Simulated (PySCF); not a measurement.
# TDDFT excited states: C4H3N

Compound: 1-isocyanoprop-2-yne, C₄H₃N.
SMILES with atom numbers: `[C-:1]#[N+:2][CH2:3][C:4]#[CH:5]` (hydrogens: H6, H7 on C3; H8 on C5)

Theory: PySCF, TDDFT CAM-B3LYP/def2-SVPD, vertical, gas phase, core orbitals frozen in the response. Geometry: GFN2-xTB; no solvent, vibrations or thermal averaging.

| state | E (eV) | λ (nm) | ν̃ (cm⁻¹) | f | symmetry | main configurations (H = HOMO, L = LUMO) |
| --- | --- | --- | --- | --- | --- | --- |
| S1 | 6.53 | 189.7 | 52710 | 0.0009 | – | H→L+1 (54%), H→L (19%), H→L+3 (10%) |
| S2 | 6.93 | 178.9 | 55890 | 0.0013 | – | H→L+2 (29%), H-1→L+1 (25%), H→L+4 (16%) |
| S3 | 7.05 | 175.8 | 56890 | 0.0005 | – | H-1→L+2 (46%), H-1→L+4 (22%), H-2→L+2 (13%) |
| S4 | 7.82 | 158.6 | 63070 | 0.019 | A″ | H→L (70%), H→L+1 (23%) |
| S5 | 8.04 | 154.3 | 64820 | 0.040 | A′ | H-1→L (66%), H-2→L+1 (15%) |
| S6 | 8.08 | 153.5 | 65160 | 0.030 | A′ | H-1→L+1 (33%), H-2→L (27%), H-2→L+5 (12%) |
| S7 | 8.11 | 152.8 | 65450 | 0.0001 | – | H-3→L+5 (20%), H-3→L+1 (15%), H-3→L (12%) |
| S8 | 8.17 | 151.7 | 65930 | 0.076 | A″ | H-1→L+4 (24%), H-2→L+2 (24%), H-1→L+2 (19%) |

Triplets, Tamm–Dancoff:

```tsv
state	E (eV)	λ (nm)	main configurations (H = HOMO, L = LUMO)
T1	5.46	227.0	H-1→L+1 (28%), H→L+2 (21%), H→L+4 (13%)
T2	5.84	212.3	H-2→L+5 (32%), H-1→L+5 (16%), H-2→L+1 (14%)
T3	5.90	210.2	H-2→L+4 (38%), H-2→L+2 (22%), H-1→L+4 (16%)
```

The lowest singlet comes at 190 nm (631 kJ/mol) in the vacuum ultraviolet; it is very weak; its leading configuration is HOMO→LUMO+1 (54%). The strongest level in the table is S8 at 8.17 eV (152 nm, f = 0.076). It is the last of those listed, so stronger ones may follow. Löwdin shares by element: HOMO carbon 86% or more; LUMO carbon 42% or more, hydrogen 27% or more (atoms not listed hold the other 31%). Orbital energies (eV): HOMO-3 -11.65, HOMO-2 -10.45, HOMO-1 -10.05, HOMO -9.92, LUMO 0.96, LUMO+1 1.30, LUMO+2 1.50. The listed states span 1.64 eV, and the widest gap between neighbours is 0.77 eV (S3 to S4). Of the 8 states listed, 4 reach f = 0.01 and 1 stays under 0.0005. Symmetry labels in Cs follow from the direction of the transition dipole and are given only for states with f of 0.002 or more. Only the lowest 8 singlets were computed, as vertical energies without vibronic structure.

Time: 7.7 s wall. Hardware: one thread of an Arm Neoverse V2, on a shared host.
